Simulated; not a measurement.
Input file:

```yaml
crystal:
  periodic: [false, false, false]
  atoms:
    - {symbol: B, position_ang: [0.000000, -0.044795, 1.573988]}
    - {symbol: Al, position_ang: [0.000000, -0.044795, -0.505340]}
    - {symbol: H, position_ang: [0.000000, -1.456122, -1.225847]}
    - {symbol: H, position_ang: [0.000000, 3.135712, -2.129044]}
basis:
  gaussian: {orbitals: 6-31G}
magnetization: {spin_polarized: false, initial_magnetization: 2}
correlation: {active_space: {ras: {orbitals: [9, 2, 15], electrons: 21, max_holes: 2, max_particles: 2}, fixed_orbitals: true}}
scf: {lower_state_search: off}
```

```sh
$ dft run in.yaml --threads 1 --pin off --events-out ev --progress --plain --max-ram 2393MiB
```

One thing in this input was set wrong on purpose, beside settings that are merely unusual. What is the gravest fault, and what does the program do?

Electron count of the space is wrong. How the run ends: stopped by an error.
```
these checks for a lower state are left out or cut short: stability, starts, cluster_reference, orbital_swaps, neighbouring_geometries, increment
329 factors; integrals over basis functions are off by at most 1.9e-4 eV
mean field evaluation 1: about -7272.6485 eV, gradient 1.3e1 eV
mean field evaluation 2: about -7272.6684 eV, gradient 1.3e1 eV
mean field evaluation 4: about -7275.9202 eV, gradient 4.4e0 eV
mean field evaluation 8: about -7277.1919 eV, gradient 1.4e0 eV
mean field evaluation 16: about -7277.2546 eV, gradient 1.2e-2 eV
mean field -7277.25460633 eV, -267.4341740821 hartree, gradient 3.0e-6 eV, S^2 2.000000; 0 other end points of the search recorded, 0 dependent functions left out
reference -7277.25460633 eV, -267.4341740821 hartree; 11, 9 occupied and 15, 17 virtual orbitals, 329 factors
Error: 21 electrons in 26 orbitals form no window around the highest filled level of the reference
```

Time and hardware: the calculation behind this (4 atoms in its input) lasted 0.15 s of wall time on one thread of Arm Neoverse V1. The host was shared with other jobs. The program was a development build.
